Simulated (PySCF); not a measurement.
## Ionisation of trans-1,3-pentadiene

Parent: trans-1,3-pentadiene, `C=C/C=C/C` (C5H8). Non-hydrogen atoms are numbered in `[CH2:1]=[CH:2]/[CH:3]=[CH:4]/[CH3:5]`.

Level of theory: ωB97X-D3(BJ)/ma-def2-TZVP single points in PySCF, grid level 2; every species was optimised with PBE0-D3(BJ)/def2-SVP. The prefix ma- adds one diffuse s and one diffuse p function on all atoms but H. ωB97X-D3(BJ) is ωB97X-V with D3(BJ) in place of VV10. Thermal corrections: PBE0-D3(BJ)/def2-SVP frequencies, unscaled, ideal gas at 298.15 K and 1 bar, quasi-RRHO entropy.

Frontier levels of the parent: HOMO -8.67 eV, LUMO 1.24 eV.

Oxidation to the radical cation:
| Item | Value |
| --- | --- |
| Vertical ionisation energy (electronic) | 8.50 eV |
| Adiabatic ionisation energy (with zero-point energy) | 8.30 eV |
| Adiabatic, electronic part | 8.33 eV |
| Vertical gap at the product's structure | 8.06 eV |
| Inner reorganisation energy (four-point) | 439 meV |
| Relaxation of product / of parent | 166 / 273 meV |
| ⟨S²⟩ of the product | 0.790 |
| Largest spin populations | C1 0.51, C4 0.37, C3 0.14 |
| Largest changes of atomic charge | C1 0.22, C4 0.21, C3 0.09 |
| Distances that move most (Å) | C3–C4 1.344 → 1.396; C2–C3 1.452 → 1.404; C1–C2 1.341 → 1.385; C4–C5 1.489 → 1.457 |
| Potential in DMF | 6.03 V absolute, 1.49 V against Fc+/Fc computed at 4.54 V (solvation -11 → -227 kJ/mol) |

Solvents are IEF-PCM continua (electrostatics only, gas-phase structures); absolute potentials refer to an electron at rest in vacuum. Fc+/Fc in DMF, 4.54 V, is ωB97X-D3(BJ)/ma-def2-TZVP on PBE0-D3(BJ)/def2-SVP structures with GFN2-xTB thermal terms. Benchmark calculations put it near 5.0 V in acetonitrile and DMSO, so it is about 0.5 V low, and the value against it can read up to that much too high.

Measured values (NIST Chemistry WebBook, evaluated or the median of agreeing entries): adiabatic ionisation energy 8.59 eV (computed 8.30, difference -0.29).

Structures, frequencies and single points took 11 min of wall time on 1 thread of Intel Xeon Platinum 8375C @ 2.90GHz (shared host), launched as `OMP_NUM_THREADS=1 python redox_run.py task.json out`.
